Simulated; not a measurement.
# C2H6S: nudged elastic band for an internal rotation in Python

The task is a nudged elastic band for an internal rotation, for C2H6S.

Program: an electronic-structure code, driven from Python. Level of theory: B3LYP/6-31G*. These are calculated values, not measurements.

## Step 1: Starting point

Bond lengths: C1–S2 1.808 Å, S2–C3 1.808 Å, C1–H4 1.093 Å, C1–H5 1.093 Å, C1–H6 1.093 Å, C3–H7 1.093 Å, C3–H8 1.093 Å, C3–H9 1.093 Å. Angles: C1–S2–C3 98.6°, S2–C1–H4 110.4°, S2–C1–H5 109.2°, S2–C1–H6 110.4°, H4–C1–H5 108.5°, H4–C1–H6 109.7°, H5–C1–H6 108.5°, S2–C3–H7 110.4°, S2–C3–H8 109.2°, S2–C3–H9 110.4°, H7–C3–H8 108.5°, H7–C3–H9 109.7°, H8–C3–H9 108.5°.

The script holds or builds the structure itself.

## Step 2: The script

Contents of run_neb.py:

```python
from dataclasses import dataclass

import dft as az
import numpy as np


@dataclass(frozen=True)
class Settings:
    basis: str = "6-31G*"
    functional: str = "b3lyp"


cfg = Settings()


def main() -> None:
    geometry_ang = [
        ("C", (1.2859, 0.4241, 0.2143)),
        ("S", (0.029, 0.5337, -1.0813)),
        ("C", (-1.2847, -0.4007, -0.2618)),
        ("H", (1.5448, -0.6204, 0.4064)),
        ("H", (2.1866, 0.951, -0.1119)),
        ("H", (0.9253, 0.8898, 1.1351)),
        ("H", (-0.9543, -1.4222, -0.0565)),
        ("H", (-2.1589, -0.4433, -0.9168)),
        ("H", (-1.5738, 0.088, 0.6723)),
    ]
    system = az.Crystal.molecule()
    for symbol, xyz in geometry_ang:
        system = system.atom(symbol, xyz)

    job = (
        system.calculation()
        .basis(gaussian=cfg.basis)
        .functional(cfg.functional)
    )
    symbols = [site.symbol for site in system.cartesian_sites]
    start = np.array([site.position_ang for site in system.cartesian_sites], dtype=float)
    report = job.relax(force_tolerance=0.005).run().report
    end = np.array(report["positions_ang"])

    first, second, third = [3, 4, 5]
    turned = end.copy()
    turned[[first, second, third]] = end[[second, third, first]]
    listed = lambda xyz: [{"symbol": s, "position_ang": p.tolist()} for s, p in zip(symbols, xyz)]
    deck = job.input().to_dict()
    deck["crystal"]["atoms"] = listed(end)
    deck["neb"] = {"final_atoms": listed(turned), "images": 4, "initial_path": "idpp", "f_tol": 0.03, "max_iterations": 40}
    rounds = []
    band = az.Session.from_dict(deck).plan().execute(on_event=lambda e: rounds.append(e["data"]) if e["event"] == "neb_iteration" else None)
    for each in rounds:
        print(f"round {each['iteration']:2d}  largest band force {each['band_force_max_ev_ang']:.4f} eV/A")
    images = rounds[-1]["images"]
    for image in images:
        print(f"s = {image['path_coordinate_ang']:6.3f} A   {96.485332 * (image['lagrangian_ev'] - images[0]['lagrangian_ev']):8.3f} kJ/mol")


if __name__ == "__main__":
    main()
```

## Step 3: The calls as engine input

The package turns the script's settings into the engine's input (first run):

```yaml
crystal:
  periodic: [false, false, false]
  atoms:
    - { symbol: C, position_ang: [1.2859, 0.4241, 0.2143] }
    - { symbol: S, position_ang: [0.029, 0.5337, -1.0813] }
    - { symbol: C, position_ang: [-1.2847, -0.4007, -0.2618] }
    - { symbol: H, position_ang: [1.5448, -0.6204, 0.4064] }
    - { symbol: H, position_ang: [2.1866, 0.951, -0.1119] }
    - { symbol: H, position_ang: [0.9253, 0.8898, 1.1351] }
    - { symbol: H, position_ang: [-0.9543, -1.4222, -0.0565] }
    - { symbol: H, position_ang: [-2.1589, -0.4433, -0.9168] }
    - { symbol: H, position_ang: [-1.5738, 0.088, 0.6723] }
basis:
  gaussian:
    orbitals: "6-31G*"
hamiltonian:
  xc: b3lyp
relax:
  f_tol: 0.005
```

## Step 4: Running it

Launch:

```bash
$ python run_neb.py
```

Log:

```text
round  1  largest band force 1.0610 eV/A
round  2  largest band force 0.3014 eV/A
round  3  largest band force 0.1156 eV/A
round  4  largest band force 0.0368 eV/A
round  5  largest band force 0.0180 eV/A
s =  0.000 A      0.000 kJ/mol
s =  0.508 A      1.809 kJ/mol
s =  1.016 A      5.820 kJ/mol
s =  1.524 A      8.021 kJ/mol
s =  2.288 A      3.756 kJ/mol
s =  3.052 A     -0.001 kJ/mol
```

Run time: 58 s. Hardware: 1 thread of Intel Xeon 6975P-C (Granite Rapids), shared host; peak memory 0.21 GiB.

## Step 5: Inputs of later runs

The engine's inputs for the other runs:

Run 2, against run 1:

```diff
@@ -4,9 +4,9 @@
-    - { symbol: C, position_ang: [1.2859, 0.4241, 0.2143] }
-    - { symbol: S, position_ang: [0.029, 0.5337, -1.0813] }
-    - { symbol: C, position_ang: [-1.2847, -0.4007, -0.2618] }
-    - { symbol: H, position_ang: [1.5448, -0.6204, 0.4064] }
-    - { symbol: H, position_ang: [2.1866, 0.951, -0.1119] }
-    - { symbol: H, position_ang: [0.9253, 0.8898, 1.1351] }
-    - { symbol: H, position_ang: [-0.9543, -1.4222, -0.0565] }
-    - { symbol: H, position_ang: [-2.1589, -0.4433, -0.9168] }
-    - { symbol: H, position_ang: [-1.5738, 0.088, 0.6723] }
+    - { symbol: C, position_ang: [1.3078642583612117, 0.42753436880649576, 0.22583988876518676] }
+    - { symbol: S, position_ang: [0.02881713209775353, 0.5298015734442175, -1.0734367791202923] }
+    - { symbol: C, position_ang: [-1.3070113496799483, -0.4114464097222675, -0.2584800781985312] }
+    - { symbol: H, position_ang: [1.590362488931225, -0.6112736764606979, 0.4243900675677658] }
+    - { symbol: H, position_ang: [2.1849594910643826, 0.9655507737113119, -0.14346666702831626] }
+    - { symbol: H, position_ang: [0.9703207190306203, 0.9001897595836824, 1.1537465470303845] }
+    - { symbol: H, position_ang: [-0.9998428179209782, -1.4423387787202449, -0.0553592833303454] }
+    - { symbol: H, position_ang: [-2.1556854498106803, -0.4271435606428092, -0.9474290985875373] }
+    - { symbol: H, position_ang: [-1.6198844720735872, 0.06912595000031195, 0.6739954029016857] }
@@ -18,2 +18,15 @@
-relax:
-  f_tol: 0.005
+neb:
+  final_atoms:
+    - { symbol: C, position_ang: [1.3078642583612117, 0.42753436880649576, 0.22583988876518676] }
+    - { symbol: S, position_ang: [0.02881713209775353, 0.5298015734442175, -1.0734367791202923] }
+    - { symbol: C, position_ang: [-1.3070113496799483, -0.4114464097222675, -0.2584800781985312] }
+    - { symbol: H, position_ang: [2.1849594910643826, 0.9655507737113119, -0.14346666702831626] }
+    - { symbol: H, position_ang: [0.9703207190306203, 0.9001897595836824, 1.1537465470303845] }
+    - { symbol: H, position_ang: [1.590362488931225, -0.6112736764606979, 0.4243900675677658] }
+    - { symbol: H, position_ang: [-0.9998428179209782, -1.4423387787202449, -0.0553592833303454] }
+    - { symbol: H, position_ang: [-2.1556854498106803, -0.4271435606428092, -0.9474290985875373] }
+    - { symbol: H, position_ang: [-1.6198844720735872, 0.06912595000031195, 0.6739954029016857] }
+  images: 4
+  initial_path: idpp
+  f_tol: 0.03
+  max_iterations: 40
```

Lines on the test bed's own set-up are left out of the output.

## Step 6: The runs side by side

The 2 runs, in the order started:

| run | kind of run | energy from run 1 (eV) | SCF cycles in all | CPU time (s) |
| --- | --- | --- | --- | --- |
| 1 | relaxation | 0.0000 | 45 | 6.7 |
| 2 | band (NEB) | 0.0831 | 423 | 50 |

## Step 7: How the relaxation of run 1 went

Step by step:

| step | energy from step 1 (eV) | largest force component (eV/Å) |
| --- | --- | --- |
| 1 | 0.0000 | 0.5619 |
| 2 | -0.0115 | 0.1798 |
| 3 | -0.0137 | 0.0693 |
| 4 | -0.0140 | 0.0235 |
| 5 | -0.0140 | 0.0007 |

Step 1 is the start.

Before: Bond lengths: C1–S2 1.808 Å, S2–C3 1.808 Å, C1–H4 1.093 Å, C1–H5 1.093 Å, C1–H6 1.093 Å, C3–H7 1.093 Å, C3–H8 1.093 Å, C3–H9 1.093 Å. Angles: C1–S2–C3 98.6°, S2–C1–H4 110.4°, S2–C1–H5 109.2°, S2–C1–H6 110.4°, H4–C1–H5 108.5°, H4–C1–H6 109.7°, H5–C1–H6 108.5°, S2–C3–H7 110.4°, S2–C3–H8 109.2°, S2–C3–H9 110.4°, H7–C3–H8 108.5°, H7–C3–H9 109.7°, H8–C3–H9 108.5°.

After: Bond lengths: C1–S2 1.826 Å, S2–C3 1.826 Å, C1–H4 1.095 Å, C1–H5 1.093 Å, C1–H6 1.095 Å, C3–H7 1.095 Å, C3–H8 1.093 Å, C3–H9 1.095 Å. Angles: C1–S2–C3 99.6°, S2–C1–H4 111.3°, S2–C1–H5 107.1°, S2–C1–H6 111.3°, H4–C1–H5 108.7°, H4–C1–H6 109.6°, H5–C1–H6 108.7°, S2–C3–H7 111.3°, S2–C3–H8 107.1°, S2–C3–H9 111.3°, H7–C3–H8 108.7°, H7–C3–H9 109.6°, H8–C3–H9 108.7°.

## Step 8: The band

```csv
image,path of all atoms (Å),energy from image 0 (eV),atom 6: x y z (Å)
0,0.000,0.0000,0.970 0.900 1.154
1,0.508,0.0187,0.938 0.610 1.158
2,1.016,0.0603,0.909 0.320 1.150
3,1.524,0.0831,0.900 0.028 1.146
4,2.288,0.0389,0.954 -0.387 1.160
5,3.052,0.0000,1.133 -0.875 1.016
```

## Step 9: Results

| quantity | value |
| --- | --- |
| runs compared | 2 |
| moves of the relaxation of run 1 | 4 |
| energy gained in run 1 | 0.014 eV |
| last largest force component of run 1 | 0.0007 eV/Å |
| barrier forwards | 0.083 eV |
| barrier backwards | 0.083 eV |
| end to end | 0.000 eV |
| band iterations | 5 |

What this shows: The dearest, run 2 (band (NEB)), took some 7.5 times as long as run 1 (relaxation). Run 1: After 4 moves the largest shift is 0.050 Å. The highest image, number 3, lies 0.083 eV above the start, about 3 times kT at 300 K. The energies are electronic: no zero-point or thermal terms, and the basis set is short of its limit. b3lyp holds the VWN-RPA fit, as in Gaussian; the form of ORCA and Turbomole is b3lyp5.
